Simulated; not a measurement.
Calculated with an electronic-structure code (gas phase, PBE0-D4/def2-TZVP geometries, no zero-point term in ΔE). CCSD(T)/CBS adds triple-zeta CCSD(T) − MP2 to the extrapolated MP2 energy (def2 sets, frozen cores). DFT in def2-TZVPP. B3LYP here is the variant with VWN-RPA as its local correlation; programs differ in this.

Consider the isomerisation: `CC1(C)C=C1F` → `CC1=C(F)CC1`.

Problem. Is it downhill or uphill in electronic energy at CCSD(T)/CBS, and by how much? (Best estimate.)

Solution. The calculation gave: Downhill: ΔE = -32.8 kcal/mol.

Problem. What do these levels give: r2SCAN-D4, B3LYP-D4, B2PLYP, PBE, r2SCAN, HF/def2-TZVPP, MP2/def2-TZVPP, CCSD/def2-TZVPP, CCSD(T)/def2-TZVPP, MP2/def2-QZVPP, HF/CBS(def2), MP2/CBS(def2)? (An estimate is asked.)

Solution. The program gave: r2SCAN-D4 -32.3, B3LYP-D4 -32.5, B2PLYP -32.5, PBE -32.4, r2SCAN -32.3, HF/def2-TZVPP -35.3, MP2/def2-TZVPP -32.1, CCSD/def2-TZVPP -33.4, CCSD(T)/def2-TZVPP -32.9, MP2/def2-QZVPP -32.1, HF/CBS(def2) -35.3, MP2/CBS(def2) -32.0 kcal/mol.

Largest T1 diagnostic among the species: 0.011.

In def2-TZVPP, CCSD(T) changes the Hartree–Fock value by +2.5 kcal/mol (the triples alone add +0.5 kcal/mol) and MP2 changes it by +3.2 kcal/mol. From PBE to PBE0 (25 % exact exchange), in def2-TZVPP and without D4, ΔE moves by −1.5 kcal/mol.

Wall-clock times of runs on species here (13 atoms): PBE0-D4/def2-TZVPP single point (2 runs), 3.1 to 3.5 s each; r2SCAN-D4/def2-TZVPP single point (2 runs), 5.5 to 6 s each; PBE0-D4/def2-TZVP relaxation (2 runs), 31 to 76 s each; CCSD(T)/def2-TZVPP single point (2 runs), 5.1 to 5.8 min each. They ran on 4 threads of Arm Neoverse V1 or Arm Neoverse V2. The hosts were shared with other jobs. The program was a development build.
